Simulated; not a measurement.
SiSe2 (Ibam, No. 72) was calculated with PBE0 (PAW).

Input:

Input:
```yaml
crystal:
  lattice:
    - [-3.1492268811, 4.6537775295, 2.9278927638]
    - [3.1492268811, -4.6537775295, 2.9278927638]
    - [3.1492268811, 4.6537775295, -2.9278927638]
  atoms:
    - { symbol: Si, position: [0.75, 0.75, 0.0] }
    - { symbol: Si, position: [0.25, 0.25, 0.0] }
    - { symbol: Se, position: [0.1281975293, 0.2052558058, 0.3334533351] }
    - { symbol: Se, position: [0.8718024707, 0.7947441942, 0.6665466649] }
    - { symbol: Se, position: [0.3718024707, 0.7052558058, 0.0770582765] }
    - { symbol: Se, position: [0.6281975293, 0.2947441942, 0.9229417235] }
kpoints:
  mp_grid: { grid: [6, 6, 6] }
hamiltonian:
  xc: pbe0
  pseudopotentials: { kind: paw }
  dispersion: none
scf:
  occupations: { method: gaussian, width: 0.02 }
output:
  forces: true
  stress: true
  eigenvalues: true
basis:
  ecutwfc: 500
  ecutrho_ratio: 4
  xc_grid: 2
magnetization:
  spin_polarized: false
```

From the output:

```
WARN output.stress: scf.convergence.dr2_threshold = 1e-7 eV (the SCF's general default) is looser than the 6e-10 eV advised for a printed stress (1e-10 eV for …
WARN output.stress: scf.exx.energy_threshold = 1e-6 eV is looser than the 6e-8 eV advised for a stress under a hybrid functional (1e-8 eV for each atom of the …
Crystal: 6 atoms, lattice volume = 171.642 Å³
Basis set: ecut = 500 eV, 4365 PW (Γ), exchange–correlation on 96×96×96 points (8 copies of the dense FFT grid, shifted against one another)
Bands: 44, of which v1, the nominal top of the filled ones, is band 36 counted from 1 (35 counted from 0)
Symmetry: 8 space group operations
Space group: Ibam (ITA 72), of the structure as read, at distance tolerance 5.6e-5 Å
k-points: 46 of 216
Functional: x = pbe(κ = 0.804, μ = 0.2195149727645171), c = pbe(β = 0.06672455060314922), warm-up for x = 0.75 pbe(κ = 0.804, μ = 0.2195149727645171) + 0.25 exact, c = pbe(β = 0.06672455060314922)
SCF iter   1: F=—  HF=-23150.563435 eV  |F-HF|=—  |Δ(HF+E_count)|=         —  Δρ=1.16e-3  dr2=2.09e-3
SCF iter   2: F=—  HF=-23150.564857 eV  |F-HF|=—  |Δ(HF+E_count)|=   1.42e-3  Δρ=5.91e-4  dr2=5.65e-4
  ...
Crystal: 6 atoms, lattice volume = 171.642 Å³
Initial density: handed on by an earlier stage of this run
Functional: x = 0.75 pbe(κ = 0.804, μ = 0.2195149727645171) + 0.25 exact, c = pbe(β = 0.06672455060314922)
Crystal: 6 atoms, lattice volume = 171.642 Å³
SCF 3 converged in 7 iterations: F = -23157.775222 eV  dr2 = 7.44e-10
Crystal: 6 atoms, lattice volume = 171.642 Å³
SCF iter   1: F=—  HF=-23157.775222 eV  |F-HF|=—  |Δ(HF+E_count)|=         —  Δρ=8.09e-7  dr2=8.84e-10
SCF iter   2: F=-23157.775222 eV  HF=-23157.775222 eV  |F-HF|=4.73e-11  |Δ(HF+E_count)|=   1.62e-9  Δρ=2.68e-7  dr2=1.72e-10
SCF 4 converged in 2 iterations: F = -23157.775222 eV  dr2 = 1.72e-10
Free energy (F): -23157.775222 eV
Internal energy: -23157.775222 eV  (E = F + TS)
E sigma→0 (E₀):  -23157.775222 eV
Fermi energy:    5.154900 eV
--- Stress (GPa, compression-positive) ---
       -0.271982       0.000000       0.000000
        0.000000       0.171232       0.000000
        0.000000       0.000000       0.075926
  P = ⅓ Tr σ = -0.0083 GPa (-0.083 kbar)
```

The PAW data were made under PBE.

Note: cell and atoms aren't relaxed at this level.
